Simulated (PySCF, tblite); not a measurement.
# C₅H₈: deprotonation, NMR shifts

Aim: compute the deprotonation, NMR shifts of C₅H₈ (`CC1(C)C=C1`).

Programs: tblite 0.8.0 and PySCF 2.14.0, with routines of our own; each step states its level. All values are computed. Atoms count from 0.

### 1 The starting structure

13 atoms, charge 0, multiplicity 1; geometry from: start built from the parent or by distance geometry.

### 2 Geometry optimisation with GFN2-xTB

The job: settings as JSON, then the geometry in Å.

```
{"job": {"kind": "relax", "xc": "GFN2-xTB", "basis": "xTB"}, "charge": 0, "multiplicity": 1}
C     -0.244700     1.385500     0.185200
C     -0.085500    -0.068900    -0.079800
C      1.361400    -0.531600    -0.005500
C     -1.200600    -0.903100     0.396800
C     -1.021600    -0.854000    -0.905000
H      0.251600     1.625500     1.140700
H     -1.292100     1.735900     0.285700
H      0.298200     1.948400    -0.608100
H      1.422000    -1.566600     0.383800
H      1.862100    -0.412000    -0.972100
H      1.834100     0.157300     0.730700
H     -1.783400    -1.323400     1.269900
H     -1.410400    -1.192200    -1.857900
```

Command:

```bash
$ OMP_NUM_THREADS=1 python redox_run.py task.json out
```

One launch serves the whole session: the jobs run in the order shown.

Output:

```text
step      E/eV     max force
  0    -399.26004    2.386
  1    -399.42434    1.730
  2    -399.47019    1.641
  3    -399.50346    0.370
  4    -399.52017    0.382
  5    -399.53146    0.321
  6    -399.53769    0.213
  7    -399.54358    0.209
  8    -399.54935    0.275
  9    -399.55663    0.275
 10    -399.56398    0.215
 11    -399.57043    0.188
 12    -399.57517    0.158
 13    -399.57855    0.137
 14    -399.58113    0.113
 15    -399.58298    0.098
 16    -399.58426    0.080
 17    -399.58514    0.077
 18    -399.58573    0.063
 19    -399.58614    0.055
 20    -399.58650    0.057
 21    -399.58687    0.051
 22    -399.58728    0.064
 23    -399.58774    0.059
 24    -399.58836    0.094
 25    -399.58933    0.116
 26    -399.59068    0.108
 27    -399.59202    0.118
 28    -399.59297    0.091
 29    -399.59366    0.068
 30    -399.59416    0.061
 31    -399.59465    0.055
 32    -399.59522    0.058
 33    -399.59593    0.081
 34    -399.59691    0.098
 35    -399.59814    0.103
 36    -399.59939    0.109
 37    -399.60044    0.092
 38    -399.60142    0.090
 39    -399.60221    0.104
 40    -399.60297    0.135
 41    -399.60396    0.089
 42    -399.60507    0.076
 43    -399.60558    0.068
 44    -399.60630    0.064
 45    -399.60682    0.062
 46    -399.60720    0.040
 47    -399.60735    0.025
 48    -399.60742    0.021
 49    -399.60748    0.018
 50    -399.60752    0.023
 51    -399.60757    0.017
 52    -399.60763    0.017
 53    -399.60767    0.020
 54    -399.60772    0.017
 55    -399.60777    0.015
 56    -399.60781    0.018
 57    -399.60786    0.019
 58    -399.60789    0.016
 59    -399.60793    0.012
 60    -399.60795    0.012
 61    -399.60797    0.009
```

Relaxation path: (not every step is listed)

```
step  energy from step 0 (eV)  largest force (eV/Å)
   0                   0.0000                2.3864
   1                  -0.1643                1.7298
   2                  -0.2101                1.6410
   3                  -0.2434                0.3705
   4                  -0.2601                0.3818
   5                  -0.2714                0.3210
   6                  -0.2776                0.2126
   7                  -0.2835                0.2087
   8                  -0.2893                0.2753
  12                  -0.3151                0.1576
  16                  -0.3242                0.0802
  20                  -0.3265                0.0575
  24                  -0.3283                0.0937
  28                  -0.3329                0.0914
  32                  -0.3352                0.0582
  36                  -0.3394                0.1091
  40                  -0.3429                0.1350
  44                  -0.3463                0.0645
  48                  -0.3474                0.0213
  52                  -0.3476                0.0173
  56                  -0.3478                0.0180
  57                  -0.3478                0.0186
  58                  -0.3478                0.0155
  59                  -0.3479                0.0121
  60                  -0.3479                0.0117
  61                  -0.3479                0.0086
```

Distances of close pairs at the start and the end, largest changes first:

```
  bond  before (Å)  after (Å)  change (Å)
C3–H11       1.131      1.063      -0.068
 C0–C1       1.487      1.517      +0.031
 C1–C3       1.472      1.501      +0.029
 C1–C4       1.474      1.501      +0.026
 C0–H7       1.114      1.089      -0.025
C2–H10       1.114      1.089      -0.024
 C0–H6       1.109      1.088      -0.021
C4–H12       1.083      1.063      -0.021
```

The final coordinates are the input of the step that follows.

### 3 Vibrational analysis with GFN2-xTB

The job: settings as JSON, then the geometry in Å.

```
{"job": {"kind": "ir", "xc": "GFN2-xTB", "basis": "xTB"}, "charge": 0, "multiplicity": 1}
C     -0.235780     1.436171     0.108489
C     -0.087705    -0.068863    -0.015903
C      1.353739    -0.539991     0.032940
C     -1.178121    -0.964943     0.494320
C     -1.097154    -0.854303    -0.800675
H      0.119528     1.775450     1.080999
H     -1.277931     1.729097     0.001567
H      0.347316     1.942970    -0.659378
H      1.404865    -1.625240    -0.025007
H      1.920880    -0.123152    -0.798734
H      1.828690    -0.219229     0.959279
H     -1.650317    -1.375016     1.353382
H     -1.456787    -1.111979    -1.766734
```

Output:

```text
mode    cm-1     km/mol
  1     140.2      0.00
  2     170.9      0.09
  3     349.5      0.00
  4     353.5      0.05
  5     379.0      3.48
  6     398.6      0.15
  7     689.0      0.00
  8     734.8     28.69
  9     774.2      0.40
 10     825.7      0.00
 11     934.8      5.94
 12     951.0      9.00
 13     972.6      1.44
 14    1010.7      0.00
 15    1033.8      7.50
 16    1119.4      2.20
 17    1205.5     37.29
 18    1357.2     20.87
 19    1403.9      5.34
 20    1415.0      0.36
 21    1491.6      0.00
 22    1495.2      1.39
 23    1501.4      4.19
 24    1505.3      0.86
 25    1759.4     18.21
 26    3003.6      0.75
 27    3005.8     73.44
 28    3012.9      3.10
 29    3019.2     76.94
 30    3032.9     52.98
 31    3035.0     27.37
 32    3212.2     17.22
 33    3234.8     14.06
ZPE 290.266  H(298)-E 308.812  G(298)-E 216.947 kJ/mol  S 308.12 J/(mol K)
```

Hardware: 1 thread of Arm Neoverse V1, shared host.

Which atoms move in the most intense modes:

```csv
cm⁻¹,km/mol,atoms
735,28.7,"H11 40 %, H12 39 %"
1206,37.3,C1 64 %
1357,20.9,C1 63 %
1759,18.2,"C4 42 %, C3 42 %"
3006,73.4,"H5 35 %, H9 31 %, H10 13 %, H7 12 %"
3019,76.9,"H7 32 %, H10 27 %, H9 18 %, H5 18 %"
3033,53.0,H8 85 %
3035,27.4,H6 86 %
```

### 4 Geometry optimisation at PBE0-D3(BJ)/ma-def2-SVP

Settings changed since step 3:

```diff
@@ -1,2 +1,2 @@
-{"job": {"kind": "ir", "xc": "GFN2-xTB", "basis": "xTB"}, "charge": 0, "multiplicity": 1}
+{"job": {"xc": "PBE0", "basis": "ma-def2-SVP", "d3": "d3bj", "grid": 1, "kind": "geom"}, "charge": 0, "multiplicity": 1}
 C     -0.235780     1.436171     0.108489
```

Output:

```text
step   0  E = -194.88509463  max force = 0.018814
step   1  E = -194.88678925  max force = 0.003699
step   2  E = -194.88681779  max force = 0.000202
step   3  E = -194.88682319  max force = 0.000460
step   4  E = -194.88682482  max force = 0.000347
optimisation converged
```

It took 23 s on 1 thread of Arm Neoverse V1, shared host.

Step by step:

```
step  energy from step 0 (eV)  largest force component (eV/Å)
   0                   0.0000                          0.9675
   1                  -0.0461                          0.1902
   2                  -0.0469                          0.0104
   3                  -0.0470                          0.0237
   4                  -0.0471                          0.0178
```

Close pairs (by a distance rule), those that changed most:

```
  bond  before (Å)  after (Å)  change (Å)
C4–H12       1.063      1.088      +0.025
C3–H11       1.063      1.088      +0.025
 C0–H7       1.089      1.103      +0.014
C2–H10       1.089      1.103      +0.014
 C2–H9       1.090      1.103      +0.014
 C0–H5       1.090      1.103      +0.014
 C0–H6       1.088      1.100      +0.012
 C2–H8       1.088      1.100      +0.012
```

The end geometry stands in the next job.

```
                         at the end point                value
  point group (found at 0.08 Å tolerance)                  C2v
rotational constants (GHz, main isotopes)  6.896, 5.360, 3.864
                        dipole moment (D)                 0.27
```

### 5 Harmonic vibrations (C5H8): PBE0-D3(BJ)/ma-def2-SVP

The job: settings as JSON, then the geometry in Å.

```
{"job": {"xc": "PBE0", "basis": "ma-def2-SVP", "d3": "d3bj", "grid": 2, "kind": "hessian"}, "charge": 0, "multiplicity": 1}
C     -0.238003     1.435113     0.096385
C     -0.089573    -0.071490    -0.015801
C      1.353595    -0.535985     0.061911
C     -1.191451    -0.969931     0.475569
C     -1.086907    -0.863051    -0.816548
H      0.167987     1.803921     1.053737
H     -1.293380     1.737793     0.034518
H      0.312838     1.949217    -0.709675
H      1.425252    -1.630465    -0.016954
H      1.956783    -0.094726    -0.749778
H      1.818410    -0.230648     1.014799
H     -1.696375    -1.391471     1.342224
H     -1.441175    -1.131641    -1.809576
```

Output:

```text
coarse grid: 10392 points
cycle   1  E = -194.8192035075  dE =  5.175e-01  |g| = 3.535e-01  |ddm| = 4.429e+00
cycle   2  E = -194.8151901452  dE =  4.013e-03  |g| = 3.829e-01  |ddm| = 1.166e+00
cycle   3  E = -194.8558098429  dE = -4.062e-02  |g| = 4.186e-02  |ddm| = 6.599e-01
cycle   4  E = -194.8561228418  dE = -3.130e-04  |g| = 2.129e-02  |ddm| = 8.391e-02
cycle   5  E = -194.8562331179  dE = -1.103e-04  |g| = 1.627e-03  |ddm| = 3.255e-02
cycle   6  E = -194.8562338312  dE = -7.133e-07  |g| = 2.133e-04  |ddm| = 4.189e-03
final grid: 99016 points
cycle   7  E = -194.8867920771  dE = -2.162e-05  |g| = 6.376e-03  |ddm| = 6.859e-02
cycle   8  E = -194.8867886875  dE =  3.390e-06  |g| = 7.361e-03  |ddm| = 2.163e-02
cycle   9  E = -194.8868035677  dE = -1.488e-05  |g| = 7.165e-04  |ddm| = 1.244e-02
cycle  10  E = -194.8868036919  dE = -1.241e-07  |g| = 9.466e-05  |ddm| = 1.153e-03
cycle  11  E = -194.8868036938  dE = -1.884e-09  |g| = 3.823e-05  |ddm| = 1.724e-04
cycle  12  E = -194.8868036941  dE = -2.848e-10  |g| = 1.842e-05  |ddm| = 6.996e-05
cycle  13  E = -194.8868036941  dE = -8.833e-11  |g| = 2.094e-06  |ddm| = 2.589e-05
converged SCF energy = -194.8868036941

mode    cm-1
  1     176.6
  2     209.6
  3     365.8
  4     371.7
  5     389.6
  6     412.9
  7     628.4
  8     741.4
  9     802.4
 10     882.1
 11     928.9
 12     945.0
 13     991.6
 14    1038.9
 15    1040.4
 16    1130.0
 17    1220.7
 18    1347.7
 19    1384.4
 20    1390.5
 21    1451.3
 22    1457.2
 23    1469.9
 24    1477.4
 25    1742.1
 26    3036.1
 27    3039.8
 28    3119.0
 29    3120.1
 30    3153.2
 31    3154.5
 32    3262.2
 33    3308.6
ZPE 294.223  H(298)-E 312.284  G(298)-E 221.621 kJ/mol  S 304.08 J/(mol K)
```

It took 4.1 min on 1 thread of Arm Neoverse V1, shared host; peak memory 1.8 GiB.

Zero-point energy 294.22 kJ/mol (xTB gave 290.27).

### 6 Single point (C₅H₈): wB97X-D3(BJ)/ma-def2-TZVP

Geometry: PBE0-D3(BJ)/ma-def2-SVP.

Settings changed since step 5:

```diff
@@ -1,2 +1,2 @@
-{"job": {"xc": "PBE0", "basis": "ma-def2-SVP", "d3": "d3bj", "grid": 2, "kind": "hessian"}, "charge": 0, "multiplicity": 1}
+{"job": {"kind": "sp", "xc": "wB97X", "basis": "ma-def2-TZVP", "d3": "d3bj", "grid": 2}, "charge": 0, "multiplicity": 1}
 C     -0.238003     1.435113     0.096385
```

Output:

```text
coarse grid: 10392 points
cycle   1  E = -195.4280505294  dE =  8.084e-01  |g| = 2.444e-01  |ddm| = 2.679e+00
cycle   2  E = -195.4441154021  dE = -1.606e-02  |g| = 1.085e-01  |ddm| = 4.796e-01
cycle   3  E = -195.4468702498  dE = -2.755e-03  |g| = 3.347e-02  |ddm| = 1.680e-01
cycle   4  E = -195.4471844998  dE = -3.143e-04  |g| = 7.998e-03  |ddm| = 6.867e-02
cycle   5  E = -195.4472004541  dE = -1.595e-05  |g| = 2.810e-03  |ddm| = 1.871e-02
cycle   6  E = -195.4472026943  dE = -2.240e-06  |g| = 3.222e-04  |ddm| = 7.342e-03
final grid: 99016 points
cycle   7  E = -195.4315427165  dE = -4.189e-05  |g| = 2.382e-03  |ddm| = 6.950e-02
cycle   8  E = -195.4315437620  dE = -1.046e-06  |g| = 1.406e-03  |ddm| = 7.279e-03
cycle   9  E = -195.4315442112  dE = -4.492e-07  |g| = 2.584e-04  |ddm| = 1.534e-03
cycle  10  E = -195.4315442304  dE = -1.927e-08  |g| = 1.167e-04  |ddm| = 8.096e-04
cycle  11  E = -195.4315442338  dE = -3.358e-09  |g| = 1.687e-05  |ddm| = 1.506e-04
converged SCF energy = -195.4315442338
```

It took 10 s on 1 thread of Arm Neoverse V1, shared host.

### 7 Relaxing the molecule with GFN2-xTB

This step treats C5H7−, `CC1(C)[C-]=C1`.

The job: settings as JSON, then the geometry in Å.

```
{"job": {"kind": "relax", "xc": "GFN2-xTB", "basis": "xTB"}, "charge": -1, "multiplicity": 1}
C     -0.221800     1.429000     0.091100
C     -0.100300    -0.062800    -0.038800
C      1.371000    -0.543600     0.065100
C     -1.193900    -0.955300     0.455000
C     -1.090100    -0.866900    -0.805200
H      0.157000     1.802200     1.045000
H     -1.293000     1.743600     0.023500
H      0.324300     1.958200    -0.704700
H      1.434300    -1.637300    -0.018200
H      1.947400    -0.097400    -0.744500
H      1.811500    -0.234600     1.007900
H     -1.449600    -1.138400    -1.809700
```

Output:

```text
step      E/eV     max force
  0    -388.52851    6.414
  1    -388.60388    5.450
  2    -388.80906    1.325
  3    -388.83728    0.689
  4    -388.85549    0.746
  5    -388.87930    0.341
  6    -388.88291    0.174
  7    -388.88639    0.186
  8    -388.88901    0.215
  9    -388.89096    0.119
 10    -388.89235    0.093
 11    -388.89344    0.098
 12    -388.89432    0.108
 13    -388.89521    0.132
 14    -388.89618    0.141
 15    -388.89711    0.099
 16    -388.89776    0.066
 17    -388.89818    0.050
 18    -388.89849    0.049
 19    -388.89874    0.049
 20    -388.89887    0.036
 21    -388.89890    0.015
 22    -388.89892    0.013
 23    -388.89894    0.017
 24    -388.89897    0.027
 25    -388.89901    0.027
 26    -388.89906    0.020
 27    -388.89911    0.025
 28    -388.89917    0.027
 29    -388.89923    0.031
 30    -388.89931    0.027
 31    -388.89940    0.026
 32    -388.89949    0.035
 33    -388.89957    0.030
 34    -388.89964    0.022
 35    -388.89970    0.024
 36    -388.89975    0.024
 37    -388.89980    0.022
 38    -388.89985    0.020
 39    -388.89988    0.020
 40    -388.89991    0.017
 41    -388.89995    0.022
 42    -388.89997    0.016
 43    -388.89999    0.007
```

Relaxation path: (not every step is listed)

| step | energy from step 0 (eV) | largest force (eV/Å) |
| --- | --- | --- |
| 0 | 0.0000 | 6.4136 |
| 1 | -0.0754 | 5.4496 |
| 2 | -0.2806 | 1.3255 |
| 3 | -0.3088 | 0.6885 |
| 4 | -0.3270 | 0.7463 |
| 5 | -0.3508 | 0.3411 |
| 6 | -0.3544 | 0.1736 |
| 7 | -0.3579 | 0.1860 |
| 8 | -0.3605 | 0.2147 |
| 11 | -0.3649 | 0.0978 |
| 14 | -0.3677 | 0.1411 |
| 17 | -0.3697 | 0.0499 |
| 20 | -0.3704 | 0.0364 |
| 23 | -0.3704 | 0.0172 |
| 26 | -0.3706 | 0.0203 |
| 29 | -0.3707 | 0.0309 |
| 32 | -0.3710 | 0.0351 |
| 35 | -0.3712 | 0.0241 |
| 38 | -0.3713 | 0.0203 |
| 39 | -0.3714 | 0.0200 |
| 40 | -0.3714 | 0.0173 |
| 41 | -0.3714 | 0.0220 |
| 42 | -0.3715 | 0.0156 |
| 43 | -0.3715 | 0.0073 |

Close pairs (by a distance rule), those that changed most:

| bond | before (Å) | after (Å) | change (Å) |
| --- | --- | --- | --- |
| C1–C3 | 1.495 | 1.586 | +0.090 |
| C3–C4 | 1.268 | 1.335 | +0.067 |
| C0–H6 | 1.118 | 1.092 | -0.027 |
| C0–C1 | 1.502 | 1.527 | +0.025 |
| C1–C2 | 1.551 | 1.527 | -0.024 |
| C1–C4 | 1.488 | 1.470 | -0.018 |
| C4–H11 | 1.101 | 1.086 | -0.015 |
| C2–H9 | 1.089 | 1.103 | +0.014 |

The end geometry stands in the next job.

### 8 Infrared spectrum with GFN2-xTB

The job: settings as JSON, then the geometry in Å.

```
{"job": {"kind": "ir", "xc": "GFN2-xTB", "basis": "xTB"}, "charge": -1, "multiplicity": 1}
C     -0.235101     1.426833     0.085636
C     -0.117807    -0.093641     0.000085
C      1.343105    -0.535654     0.056892
C     -1.280872    -1.038883     0.517728
C     -1.088358    -0.863067    -0.791217
H      0.207577     1.817406     1.012300
H     -1.284649     1.727038     0.064628
H      0.275362     1.932238    -0.751443
H      1.408650    -1.624884     0.019025
H      1.934344    -0.133884    -0.783345
H      1.833064    -0.201102     0.981742
H     -1.298542    -1.015663    -1.845499
```

Output:

```text
mode    cm-1     km/mol
  1     164.8      0.07
  2     174.4      0.76
  3     333.5      3.06
  4     336.4     10.47
  5     350.7      0.99
  6     388.7      3.85
  7     658.7      3.54
  8     709.0      2.46
  9     849.1      2.78
 10     943.0      0.53
 11     947.2      6.43
 12     999.6      0.02
 13    1010.2     24.43
 14    1095.6      1.15
 15    1110.4     53.86
 16    1241.4      0.13
 17    1382.9     20.37
 18    1402.1     14.77
 19    1514.1      0.50
 20    1521.3      2.59
 21    1526.6      0.10
 22    1532.4     15.26
 23    1628.9     34.28
 24    2791.1     15.00
 25    2798.5    345.45
 26    2862.7     11.39
 27    2874.9    533.69
 28    2896.9    283.70
 29    2971.0    166.96
 30    2975.9     38.55
ZPE 251.170  H(298)-E 269.553  G(298)-E 176.373 kJ/mol  S 312.53 J/(mol K)
```

Which atoms move in the most intense modes:

```csv
cm⁻¹,km/mol,atoms
1010,24.4,"C4 25 %, H8 13 %, H6 13 %, H11 10 %"
1110,53.9,"C1 61 %, C2 11 %, C0 11 %"
1629,34.3,"C3 45 %, C4 40 %"
2798,345.4,"H7 49 %, H9 34 %"
2875,533.7,"H5 42 %, H10 38 %"
2897,283.7,H11 83 %
2971,167.0,"H8 48 %, H6 45 %"
2976,38.5,"H6 48 %, H8 45 %"
```

### 9 Optimising the geometry at PBE0-D3(BJ)/ma-def2-SVP

This step treats C5H7−, `CC1(C)[C-]=C1`.

Settings changed since step 8:

```diff
@@ -1,2 +1,2 @@
-{"job": {"kind": "ir", "xc": "GFN2-xTB", "basis": "xTB"}, "charge": -1, "multiplicity": 1}
+{"job": {"xc": "PBE0", "basis": "ma-def2-SVP", "d3": "d3bj", "grid": 1, "kind": "geom"}, "charge": -1, "multiplicity": 1}
 C     -0.235101     1.426833     0.085636
```

Output:

```text
step   0  E = -194.25924883  max force = 0.010982
step   1  E = -194.26157218  max force = 0.007864
step   2  E = -194.26175551  max force = 0.001328
step   3  E = -194.26178155  max force = 0.000440
step   4  E = -194.26178188  max force = 0.000080
optimisation converged
```

Wall time 21 s (1 thread of Arm Neoverse V1, shared host).

Along the way:

```csv
step,energy from step 0 (eV),largest force component (eV/Å)
0,0.0000,0.5647
1,-0.0632,0.4044
2,-0.0682,0.0683
3,-0.0689,0.0226
4,-0.0689,0.0041
```

Distances of close pairs at the start and the end, largest changes first:

```
  bond  before (Å)  after (Å)  change (Å)
 C0–H5       1.099      1.111      +0.012
C2–H10       1.099      1.111      +0.012
C4–H11       1.086      1.096      +0.010
 C0–H6       1.092      1.101      +0.009
 C2–H8       1.092      1.101      +0.009
 C0–H7       1.103      1.112      +0.009
 C2–H9       1.103      1.112      +0.008
 C0–C1       1.527      1.519      -0.008
```

The next job starts from the end point, and lists it.

```
                         at the end point                value
  point group (found at 0.08 Å tolerance)                   Cs
rotational constants (GHz, main isotopes)  7.169, 5.552, 3.923
```

### 10 Harmonic vibrations (C₅H₇−, CC1(C)[C-]=C1, multiplicity 1): PBE0-D3(BJ)/ma-def2-SVP

The job: settings as JSON, then the geometry in Å.

```
{"job": {"xc": "PBE0", "basis": "ma-def2-SVP", "d3": "d3bj", "grid": 2, "kind": "hessian"}, "charge": -1, "multiplicity": 1}
C     -0.233045     1.431551     0.076074
C     -0.091546    -0.073193    -0.079641
C      1.356648    -0.513358     0.053472
C     -1.229538    -1.010116     0.502280
C     -1.077317    -0.870377    -0.813723
H      0.179504     1.780305     1.046591
H     -1.295289     1.719959     0.043982
H      0.295924     1.998944    -0.720161
H      1.427184    -1.611266     0.006843
H      2.008623    -0.098213    -0.745438
H      1.792086    -0.190608     1.022924
H     -1.425601    -1.142244    -1.816920
```

Output:

```text
coarse grid: 9776 points
cycle   1  E = -194.1224441772  dE =  4.700e-01  |g| = 5.416e-01  |ddm| = 4.159e+00
cycle   2  E = -193.9027210640  dE =  2.197e-01  |g| = 9.712e-01  |ddm| = 1.093e+02
cycle   3  E = -194.2257403425  dE = -3.230e-01  |g| = 1.354e-01  |ddm| = 1.069e+02
cycle   4  E = -194.2295626181  dE = -3.822e-03  |g| = 6.706e-02  |ddm| = 7.052e-01
cycle   5  E = -194.2305972005  dE = -1.035e-03  |g| = 2.612e-02  |ddm| = 6.358e-01
cycle   6  E = -194.2307723884  dE = -1.752e-04  |g| = 2.531e-03  |ddm| = 1.398e-01
cycle   7  E = -194.2307743085  dE = -1.920e-06  |g| = 7.466e-04  |ddm| = 8.330e-02
final grid: 93648 points
cycle   8  E = -194.2617582963  dE = -1.757e-05  |g| = 6.727e-03  |ddm| = 9.941e-02
cycle   9  E = -194.2617478615  dE =  1.043e-05  |g| = 9.095e-03  |ddm| = 1.147e-01
cycle  10  E = -194.2617716611  dE = -2.380e-05  |g| = 8.305e-04  |ddm| = 5.992e-02
cycle  11  E = -194.2617718269  dE = -1.658e-07  |g| = 1.352e-04  |ddm| = 2.260e-03
cycle  12  E = -194.2617718290  dE = -2.153e-09  |g| = 1.127e-04  |ddm| = 7.691e-04
cycle  13  E = -194.2617718323  dE = -3.261e-09  |g| = 1.779e-05  |ddm| = 8.354e-04
cycle  14  E = -194.2617718324  dE = -8.066e-11  |g| = 8.296e-06  |ddm| = 1.216e-04
converged SCF energy = -194.2617718324

mode    cm-1
  1     172.3
  2     182.2
  3     352.1
  4     367.0
  5     377.2
  6     420.1
  7     641.9
  8     688.4
  9     795.1
 10     925.5
 11     955.3
 12     979.8
 13    1040.3
 14    1104.2
 15    1182.3
 16    1301.5
 17    1342.1
 18    1351.7
 19    1440.4
 20    1442.9
 21    1452.4
 22    1458.8
 23    1616.9
 24    2948.4
 25    2957.1
 26    3006.6
 27    3008.3
 28    3118.9
 29    3121.7
 30    3145.3
ZPE 256.579  H(298)-E 274.682  G(298)-E 182.159 kJ/mol  S 310.32 J/(mol K)
```

Run time: 3.4 min. Hardware: 1 thread of Arm Neoverse V1, shared host; peak memory 1.9 GiB.

Zero-point energy 256.58 kJ/mol (xTB gave 251.17).

(Continued in part 2 of 3.)
